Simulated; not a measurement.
How the zone-centre TO phonon frequency of rock-salt ZrC moves with the method

No measured value is used here.

```
level (code)     value (cm⁻¹)  cell (Å³/atom)
---------------  ------------  --------------
LDA              450           12.50
PBE              420           13.05
PBEsol           443           12.72
r²SCAN           406           13.07
```

Each level is taken at its own relaxed cell. Cutoffs differ between the levels. The program's density-functional and Hartree–Fock values are scalar-relativistic unless marked +SOC, with PAW data made under PBE.

The program is a first-principles code.
